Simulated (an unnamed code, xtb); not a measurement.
**Isomers of C4H7NS in order of energy**

10 gas-phase structures of C4H7NS, from a drawn sample of its isomers (lower ones may exist). Each was relaxed with GFN2-xTB; where two conformers were screened, the lower at r2SCAN-D4/def2-SVP//GFN2-xTB is listed:

A. `N#CCCCS`, a singlet
B. `C=CCC(N)=S`, a singlet
C. `C/C=C\C(N)=S`, a singlet
D. `CSCCC#N`, a singlet
E. `CC(C)(S)C#N`, a singlet
F. `SC[C@@H]1CC=N1`, a singlet
G. `[H]/N=C1/CC[C@@H]1S`, a singlet
H. `[H]/N=C1\CC[C@@H]1S`, a singlet
I. `C[C@@H]1CC(=S)N1`, a singlet
J. `CC[C@H](S)C#N`, a singlet

Task: Which do you expect lowest at r2SCAN-D4/def2-SVP//GFN2-xTB, and how would the others follow?

Result: Calculated order at r2SCAN-D4/def2-SVP//GFN2-xTB: C (0.0), I (2.4), B (3.2), A (5.0), E (7.0), J (7.1), D (9.0), H (21.5), G (22.3), F (30.0) kcal/mol. Less than 1 kcal/mol parts I and B; E and J; H and G, so the order within those pairs means little. CCSD(T)/def2-SVP + ΔMP2/def2-TZVPP after further relaxation puts A lowest instead.

Energies above the lowest of each column, in kcal/mol; the last columns are at r2SCAN-D4/def2-SVP geometries and were run for some of them only (a dash: not run or not comparable):

```
structure  GFN2-xTB  HF/STO-3G  r2SCAN-D4/def2-SVP//GFN2-xTB  r2SCAN-D4/def2-SVP  CCSD(T)/def2-SVP + ΔMP2/def2-TZVPP
        C      12.3       49.8                           0.0                 0.0                                 6.2
        I       0.0       22.0                           2.4                 2.6                                10.5
        B      15.9       52.0                           3.2                 2.9                                 6.8
        A      15.4        3.5                           5.0                 4.7                                 0.0
        E      15.7        4.7                           7.0                 7.0                                   –
        J      16.6        4.4                           7.1                 6.8                                 2.4
        D      19.8        0.0                           9.0                   –                                   –
        H      17.5       28.3                          21.5                   –                                   –
        G      18.3       28.1                          22.3                   –                                   –
        F      27.8       32.8                          30.0                   –                                   –
```

CCSD(T)/def2-SVP + ΔMP2/def2-TZVPP puts A lowest of those it was run on; GFN2-xTB picks I, HF/STO-3G picks D, r2SCAN-D4/def2-SVP//GFN2-xTB picks C, r2SCAN-D4/def2-SVP picks C. CCSD(T)/def2-SVP + ΔMP2/def2-TZVPP orders those it was run on as A (0.0), J (2.4), C (6.2), B (6.8), I (10.5) kcal/mol. Less than 1 kcal/mol parts C and B, so the order within that pair means little. Flexible structures stand in one conformer each, not always the lowest. Frequencies (GFN2-xTB) were run for A, B, C, I, J alone. The ΔMP2 step shifts differences by up to 3.1 kcal/mol, which makes them less sure. ΔMP2 is the change of the MP2 energy from the smaller to the larger basis.

Over these structures GFN2-xTB departs from r2SCAN-D4/def2-SVP//GFN2-xTB by 6.7 kcal/mol on average once a common shift is removed. The r2SCAN-D4/def2-SVP//GFN2-xTB energy: about 2.6 s on a shared host (unnamed code, xtb 6.7.1).

Hardware used for the timed runs behind this: 2 threads of Intel Xeon at 2.7 GHz. The machines were shared with other jobs. The unnamed code was a development build.
